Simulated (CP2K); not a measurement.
# C2H6B− (SMILES [BH3-]C=C): PM6

Aim: the energy difference between two shapes of C2H6B− at PM6, from 2 runs. 

The calculation is run with CP2K 2026.2.

2 further runs of the same task are left out: 2 set aside as unsound or not needed.

### Step 1. The molecule

C2H6B− has 9 atoms, charge -1, and is taken as a singlet. As SMILES, `[BH3-]C=C`. The coordinates come from a GFN2-xTB relaxation.

Bond lengths: B1–C2 1.621 Å, C2–C3 1.324 Å, B1–H4 1.226 Å, B1–H5 1.230 Å, B1–H6 1.227 Å, C2–H7 1.098 Å, C3–H8 1.084 Å, C3–H9 1.095 Å. Some angles: B1–C2–C3 127.4°, B1–C2–H7 117.5°, C3–C2–H7 115.1°, C2–B1–H4 109.9°, C2–B1–H5 110.3°, C2–B1–H6 110.0°, C2–C3–H8 121.3°, C2–C3–H9 124.5°, H4–B1–H5 108.9°, H4–B1–H6 108.8°.

### Step 2. A single-point energy at PM6

File molecule.pdb:

```
HETATM    1 B    MOL A   1      -0.629   0.770  -0.696  1.00  0.00           B
HETATM    2 C    MOL A   1       0.561  -0.122  -0.051  1.00  0.00           C
HETATM    3 C    MOL A   1       0.476  -0.957   0.973  1.00  0.00           C
HETATM    4 H    MOL A   1      -1.515   0.038  -1.123  1.00  0.00           H
HETATM    5 H    MOL A   1      -0.196   1.454  -1.622  1.00  0.00           H
HETATM    6 H    MOL A   1      -1.107   1.512   0.157  1.00  0.00           H
HETATM    7 H    MOL A   1       1.558  -0.039  -0.503  1.00  0.00           H
HETATM    8 H    MOL A   1      -0.461  -1.116   1.494  1.00  0.00           H
HETATM    9 H    MOL A   1       1.314  -1.539   1.370  1.00  0.00           H
END
```

File molecule.inp:

```
&GLOBAL
    PROJECT molecule
    RUN_TYPE ENERGY
    PRINT_LEVEL MEDIUM
&END GLOBAL
&FORCE_EVAL
    METHOD QUICKSTEP
    &DFT
        CHARGE -1
        # Quickstep
        &QS
            METHOD PM6
            EPS_DEFAULT 1.0E-10
            &SE
                &COULOMB
                    CUTOFF [angstrom] 50
                    RC_RANGE [angstrom] 0
                &END COULOMB
                &EXCHANGE
                    CUTOFF [angstrom] 50
                    RC_RANGE [angstrom] 0
                &END EXCHANGE
            &END SE
        &END QS
        # isolated system
        &POISSON
            PERIODIC NONE
            POISSON_SOLVER ANALYTIC
        &END POISSON
        # self-consistent field
        &SCF
            SCF_GUESS ATOMIC
            EPS_SCF 1.0E-07
            MAX_SCF 50
            &OT
                MINIMIZER DIIS
                PRECONDITIONER FULL_ALL
            &END OT
            &OUTER_SCF
                EPS_SCF 1.0E-07
                MAX_SCF 5
            &END OUTER_SCF
        &END SCF
        &PRINT
            &MOMENTS
                PERIODIC F
                REFERENCE COM
                MAX_MOMENT 1
            &END MOMENTS
            &MO_CUBES
                NLUMO 3
                NHOMO -1
                WRITE_CUBE F
            &END MO_CUBES
            &HIRSHFELD OFF
            &END HIRSHFELD
        &END PRINT
    &END DFT
    &SUBSYS
        &CELL
            ABC 11.1 11.1 11.1
            PERIODIC NONE
        &END CELL
        &TOPOLOGY
            COORD_FILE_NAME molecule.pdb
            COORD_FILE_FORMAT PDB
            CONN_FILE_FORMAT OFF
            &CENTER_COORDINATES
            &END CENTER_COORDINATES
        &END TOPOLOGY
    &END SUBSYS
&END FORCE_EVAL
```

Command:

```console
$ OMP_NUM_THREADS=1 cp2k.psmp -i molecule.inp -o molecule.out
```

What it wrote:

```text
CP2K| version string:                                       CP2K version 2026.2
[...]
 GLOBAL| Method name                                                        CP2K
[...]
 GLOBAL| Run type                                                         ENERGY
[...]
                             - Atoms:                                          9
[...]
                             - Spherical basis functions:                     18
[...]
 Number of electrons:                                                         18
[...]
     1 OT DIIS     0.15E+00    0.0     0.30481465       -10.2794989138 -1.03E+01
[...]
    10 OT DIIS     0.15E+00    0.0     0.00000008       -14.0507269767 -3.59E-13
  *** SCF run converged in    10 steps ***
  Core-core repulsion energy [eV]:                            798.00247779527569
  Core Hamiltonian energy [eV]:                              -597.86008102418918
  Two-electron integral energy [eV]:                        -1164.96424399501802
  Electronic energy [eV]:                                   -1180.34220302169820
  Total energy [eV]:                                         -382.33972522642244
  Atomic reference energy [eV]:                               381.68322113216851
  Heat of formation [kcal/mol]:                               -15.13934526686797
[...]
 SE_DIPOLE| Moment [Debye]         -2.76700001       2.61477282      -2.13634482
 SE_DIPOLE| Derivative [a.u.]       0.00000000       0.00000000       0.00000000
 *** WARNING in qs_scf_post_se.F:140 :: Printing of MO cube files not ***
 *** implemented for Semi-Empirical method.                           ***
 ENERGY| Total FORCE_EVAL ( QS ) energy [hartree]            -14.050726976691475
[...]
```

Wall time 0.54 s (1 thread of Arm Neoverse V2, shared host).

### Step 3. The distorted shape at the same level

File molecule.pdb:

```
HETATM    1 B    MOL A   1      -0.634   0.679  -0.594  1.00  0.00           B
HETATM    2 C    MOL A   1       0.692  -0.048  -0.024  1.00  0.00           C
HETATM    3 C    MOL A   1       0.458  -1.001   0.940  1.00  0.00           C
HETATM    4 H    MOL A   1      -1.439  -0.002  -1.181  1.00  0.00           H
HETATM    5 H    MOL A   1      -0.159   1.345  -1.622  1.00  0.00           H
HETATM    6 H    MOL A   1      -1.068   1.460   0.148  1.00  0.00           H
HETATM    7 H    MOL A   1       1.369  -0.104  -0.478  1.00  0.00           H
HETATM    8 H    MOL A   1      -0.456  -1.248   1.402  1.00  0.00           H
HETATM    9 H    MOL A   1       1.302  -1.495   1.401  1.00  0.00           H
END
```

File job.inp:

```
&GLOBAL
    PROJECT job
    RUN_TYPE ENERGY
    PRINT_LEVEL MEDIUM
&END

&FORCE_EVAL
    METHOD Quickstep
    &DFT
        CHARGE -1
        MULTIPLICITY 1
        &QS
            METHOD PM6
            EPS_DEFAULT 1.0E-10
            &SE
                &COULOMB
                    CUTOFF [angstrom] 50
                    RC_RANGE [angstrom] 0
                &END
                &EXCHANGE
                    CUTOFF [angstrom] 50
                    RC_RANGE [angstrom] 0
                &END
            &END
        &END
        &POISSON
            PERIODIC NONE
            POISSON_SOLVER ANALYTIC
        &END
        &SCF
            SCF_GUESS ATOMIC
            EPS_SCF 1.0E-07
            MAX_SCF 50
            &OT ON
                MINIMIZER DIIS
                PRECONDITIONER FULL_ALL
            &END
            &OUTER_SCF
                EPS_SCF 1.0E-07
                MAX_SCF 5
            &END
        &END
        &PRINT
            &MOMENTS
                PERIODIC F
                REFERENCE COM
                MAX_MOMENT 1
            &END
            &MO_CUBES
                NLUMO 3
                NHOMO -1
                WRITE_CUBE F
            &END
            &HIRSHFELD OFF
            &END
        &END
    &END
    &SUBSYS
        &CELL
            ABC [angstrom] 10.8 11 11
            PERIODIC NONE
        &END
        &TOPOLOGY
            COORD_FILE_NAME molecule.pdb
            COORD_FILE_FORMAT PDB
            CONN_FILE_FORMAT OFF
            &CENTER_COORDINATES
            &END
        &END
    &END
&END
```

Command:

```console
$ OMP_NUM_THREADS=1 cp2k.psmp -i job.inp > job.out 2>&1
```

What it wrote:

```text
CP2K| version string:                                       CP2K version 2026.2
[...]
 GLOBAL| Method name                                                        CP2K
[...]
 GLOBAL| Run type                                                         ENERGY
[...]
                             - Atoms:                                          9
[...]
                             - Spherical basis functions:                     18
[...]
 Number of electrons:                                                         18
[...]
     1 OT DIIS     0.15E+00    0.0     0.31683389       -10.0429968241 -1.00E+01
[...]
     9 OT DIIS     0.15E+00    0.0     0.00000003       -13.9912992553 -8.31E-13
  *** SCF run converged in     9 steps ***
  Core-core repulsion energy [eV]:                            813.32574579881600
  Core Hamiltonian energy [eV]:                              -599.42018922048476
  Two-electron integral energy [eV]:                        -1189.25634253435305
  Electronic energy [eV]:                                   -1194.04836048766128
  Total energy [eV]:                                         -380.72261468884523
  Atomic reference energy [eV]:                               381.68322113216851
  Heat of formation [kcal/mol]:                                22.15211258899445
[...]
 SE_DIPOLE| Moment [Debye]         -3.14577520       2.42557458      -1.96749669
 SE_DIPOLE| Derivative [a.u.]       0.00000000       0.00000000       0.00000000
 *** WARNING in qs_scf_post_se.F:140 :: Printing of MO cube files not ***
 *** implemented for Semi-Empirical method.                           ***
 ENERGY| Total FORCE_EVAL ( QS ) energy [hartree]            -13.991299255334056
[...]
```

Wall time 0.54 s (1 thread of Arm Neoverse V2, shared host).

### Step 4. What came out

At PM6:

| quantity | value |
| --- | --- |
| first shape: total energy | -14.05073 Eh |
| first shape: heat of formation | -15.1 kcal/mol |
| distorted shape: total energy | -13.99130 Eh |
| distorted shape: heat of formation | 22.2 kcal/mol |
| energy change with the atoms displaced | 1.617 eV |

With the atoms displaced the energy rises by 1.62 eV (156 kJ/mol). The first shape isn't relaxed at this level, so the change isn't measured from a minimum.
